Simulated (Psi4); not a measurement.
# SiH2 (SMILES [SiH2]) at M06-2X/aug-cc-pVTZ

What is the vertical electron affinity of SiH2 at M06-2X/aug-cc-pVTZ? 

Program for the calculation: Psi4 1.11.

2 further runs of the same task are left out: 2 set aside as unsound or not needed.

## (1) Starting point

The species is SiH2 (3 atoms), meant as a singlet with charge 0. As SMILES, `[SiH2]`. Geometry: relaxed at PBE0-D4/def2-TZVP.

Bond lengths: Si1–H2 1.525 Å, Si1–H3 1.525 Å. Angles: H2–Si1–H3 91.2°.

## (2) Energy and gradient at M06-2X/aug-cc-pVTZ

The input, h2si.xyz:

```xyz
3
H2Si
Si    -0.491200     0.468600    -0.213600
H      0.840300     0.578600     0.522500
H     -0.349100    -1.047200    -0.308900
```

The input, job.py:

```python
import psi4

psi4.set_memory('1600 MB')
psi4.set_num_threads(1)
psi4.set_output_file('psi4.out', False)

with open('h2si.xyz') as f:
    atoms = ''.join(f.readlines()[2:])
m = psi4.geometry('0 1\n' + atoms + 'symmetry c1')

psi4.set_options({
    'basis': 'aug-cc-pVTZ',
    'puream': True,
    'e_convergence': 1e-09,
    'd_convergence': 1e-08,
    'scf_type': 'pk',
    'dft_radial_points': 99,
    'dft_spherical_points': 590,
})

e, wfn = psi4.gradient("m06-2x", molecule=m, return_wfn=True)
psi4.oeprop(wfn, "MULLIKEN_CHARGES", "DIPOLE", "WIBERG_LOWDIN_INDICES", title="M06-2X")
print('gradient / Eh bohr^-1')
print(e.np.round(6))
print(f'energy = {wfn.energy():.10f} Eh')
for k, v in sorted(psi4.core.scalar_variables().items()):
    print(f'{k:45s} {v:18.10f}')
```

Run with:

```console
$ python job.py
```

psi4.out:

```text
[...]
  Running in c1 symmetry.
[...]
  Nuclear repulsion =    9.956246036569164
[...]
  Multiplicity = 1
[...]
  Nalpha       = 8
  Nbeta        = 8
[...]
    Number of basis functions: 96
[...]
   @RKS iter   1:  -290.57759229374398   -4.38331e-01   2.15674e-03 DIIS/ADIIS
[...]
   @RKS iter   8:  -290.59412702586508   -2.15437e-11   7.97630e-09 DIIS
[...]
    Orbital Energies [Eh]
    ---------------------
    Doubly Occupied:
       1A    -67.051699     2A     -5.572759     3A     -3.883907
       4A     -3.878762     5A     -3.877338     6A     -0.574297
       7A     -0.380638     8A     -0.288289
[...]
  @RKS Final Energy:  -290.59412702586508
   => Energetics <=
    Nuclear Repulsion Energy =              9.9562460365691638
    One-Electron Energy =                -421.7965209788997640
    Two-Electron Energy =                 131.4634655909903529
    DFT Exchange-Correlation Energy =     -10.2173176745248036
    Empirical Dispersion Energy =           0.0000000000000000
    VV10 Nonlocal Energy =                  0.0000000000000000
    Total Energy =                       -290.5941270258650775
[...]
  -Total Gradient:
     Atom            X                  Y                   Z
    ------   -----------------  -----------------  -----------------
       1       -0.003266549989     0.002891152570    -0.000000000000
       2        0.002842444758    -0.000047760678     0.000000000000
       3        0.000401092512    -0.002822997864    -0.000000000000
[...]
 Multipole Moments:
 ------------------------------------------------------------------------------------
     Multipole            Electronic (a.u.)      Nuclear  (a.u.)        Total (a.u.)
 ------------------------------------------------------------------------------------
 L = 1.  Multiply by 2.5417464519 to convert [e a0] to [Debye]
 Dipole X            :         -1.3673671            1.3986185            0.0312513
 Dipole Y            :          1.2068674           -1.2344223           -0.0275548
 Dipole Z            :          0.0000000            0.0000000            0.0000000
 Magnitude           :                                                    0.0416643
[...]
  Mulliken Charges: (a.u.)
   Center  Symbol    Alpha    Beta     Spin     Total
       1    SI     6.89342  6.89342  0.00000  0.21317
       2     H     0.55329  0.55329  0.00000 -0.10658
       3     H     0.55329  0.55329  0.00000 -0.10659
   Total alpha =  8.00000, Total beta =  8.00000, Total charge = -0.00000
  Wiberg Bond Indices using Orthogonal Lowdin Orbitals:
[...]
```

Standard output:

```text
gradient / Eh bohr^-1
[[-3.267e-03  2.891e-03 -0.000e+00]
 [ 2.842e-03 -4.800e-05  0.000e+00]
 [ 4.010e-04 -2.823e-03 -0.000e+00]]
energy = -290.5941270259 Eh
CURRENT ENERGY                                   -290.5941270259
CURRENT REFERENCE ENERGY                         -290.5941270259
DD SOLVATION ENERGY                                 0.0000000000
DFT FUNCTIONAL TOTAL ENERGY                      -290.5941270259
DFT TOTAL ENERGY                                 -290.5941270259
DFT VV10 ENERGY                                     0.0000000000
DFT XC ENERGY                                     -10.2173176745
GRID ELECTRONS ALPHA                                8.0000001239
GRID ELECTRONS BETA                                 8.0000001239
GRID ELECTRONS TOTAL                               16.0000002477
NUCLEAR REPULSION ENERGY                            9.9562460366
ONE-ELECTRON ENERGY                              -421.7965209789
PCM POLARIZATION ENERGY                             0.0000000000
PE ENERGY                                           0.0000000000
SCF ITERATION ENERGY                             -290.5941270259
SCF ITERATIONS                                      8.0000000000
SCF TOTAL ENERGY                                 -290.5941270259
TWO-ELECTRON ENERGY                               131.4634655910
XC GRID RADIAL POINTS                              99.0000000000
XC GRID SPHERICAL POINTS                          590.0000000000
XC GRID TOTAL POINTS                           171163.0000000000
```

It took 18 s on 1 thread of Intel Xeon 6975P-C (Granite Rapids), shared host; peak memory 0.96 GiB.

## (3) The doublet anion, same level

The input, input.dat:

```
memory 1600 MB

molecule system {
  -1 2
  Si
  H 1 r2
  H 1 r3 2 a3

  r2 = 1.525397
  r3 = 1.525426
  a3 = 91.17418
  symmetry c1
  no_reorient
  no_com
}

set {
  basis                aug-cc-pVTZ
  reference            uks
  puream               true
  e_convergence        1e-09
  d_convergence        1e-08
  scf_type             pk
  dft_radial_points    99
  dft_spherical_points 590
  maxiter              200
}

result, w = gradient("m06-2x", return_wfn=True)
oeprop(w, "DIPOLE", "WIBERG_LOWDIN_INDICES", "MULLIKEN_CHARGES", title="M06-2X")
```

Run with:

```console
$ psi4 -n 1 input.dat output.dat
```

output.dat:

```text
[...]
  Running in c1 symmetry.
[...]
  Nuclear repulsion =    9.956245088352896
[...]
  Multiplicity = 2
[...]
  Nalpha       = 9
  Nbeta        = 8
[...]
    Number of basis functions: 96
[...]
   @UKS iter   1:  -290.54082173426377   -4.01560e-01   3.53922e-03 DIIS/ADIIS
[...]
   @UKS iter  11:  -290.63186612735785   -2.46132e-11   4.25131e-09 DIIS
[...]
   @S^2 Observed:                7.551971768E-01
[...]
  @UKS Final Energy:  -290.63186612735785
   => Energetics <=
    Nuclear Repulsion Energy =              9.9562450883528957
    One-Electron Energy =                -425.8477301408614153
    Two-Electron Energy =                 135.5674831150046771
    DFT Exchange-Correlation Energy =     -10.3078641898539747
    Empirical Dispersion Energy =           0.0000000000000000
    VV10 Nonlocal Energy =                  0.0000000000000000
    Total Energy =                       -290.6318661273578527
[...]
  -Total Gradient:
     Atom            X                  Y                   Z
    ------   -----------------  -----------------  -----------------
       1       -0.002701336510    -0.002654441554    -0.000000000000
       2       -0.001204169402     0.003966498140     0.000000000000
       3        0.003933091541    -0.001285065704     0.000000000000
[...]
 Multipole Moments:
 ------------------------------------------------------------------------------------
     Multipole            Electronic (a.u.)      Nuclear  (a.u.)        Total (a.u.)
 ------------------------------------------------------------------------------------
 L = 1.  Multiply by 2.5417464519 to convert [e a0] to [Debye]
 Dipole X            :          1.3344467           -1.3325372            0.0019096
 Dipole Y            :          1.3073115           -1.3054798            0.0018318
 Dipole Z            :         -0.0000000            0.0000000           -0.0000000
 Magnitude           :                                                    0.0026461
[...]
  Mulliken Charges: (a.u.)
   Center  Symbol    Alpha    Beta     Spin     Total
       1    SI     8.07409  7.16511  0.90898 -1.23920
       2     H     0.46295  0.41744  0.04551  0.11961
       3     H     0.46296  0.41745  0.04551  0.11959
   Total alpha =  9.00000, Total beta =  8.00000, Total charge = -1.00000
  Wiberg Bond Indices using Orthogonal Lowdin Orbitals:
  Total Bond Index:
  Irrep: 1 Size: 3 x 3
[...]
```

Run time: 25 s. Hardware: 1 thread of Intel Xeon 6975P-C (Granite Rapids), shared host; peak memory 0.95 GiB.

## (4) Results

At M06-2X/aug-cc-pVTZ:

```
                                         quantity          value
                       singlet SiH2: total energy  -290.59413 Eh
                      singlet SiH2: dipole moment         0.11 D
                        singlet SiH2: HOMO energy       -7.84 eV
                        singlet SiH2: LUMO energy       -2.24 eV
                      singlet SiH2: HOMO–LUMO gap        5.61 eV
           singlet SiH2: largest force on an atom     0.224 eV/Å
                      doublet anion: total energy  -290.63187 Eh
doublet anion: HOMO energy (highest over α and β)        0.17 eV
 doublet anion: LUMO energy (lowest over α and β)        2.76 eV
                              doublet anion: ⟨S²⟩          0.755
          doublet anion: largest force on an atom     0.213 eV/Å
vertical electron affinity (to the doublet anion)       1.027 eV
```

What this shows: At fixed nuclei the extra electron is bound by 1.03 eV (99 kJ/mol). Mulliken charges (singlet SiH2) run from -0.11 on H3 to +0.21 on Si1; in a basis this large or diffuse they mean little. Mulliken charges (doublet anion) run from -1.24 on Si1 to +0.12 on H2; in a basis this large or diffuse they mean little. The HOMO (doublet anion) lies at positive energy, 0.17 eV; only total energies tell whether the electron is bound.
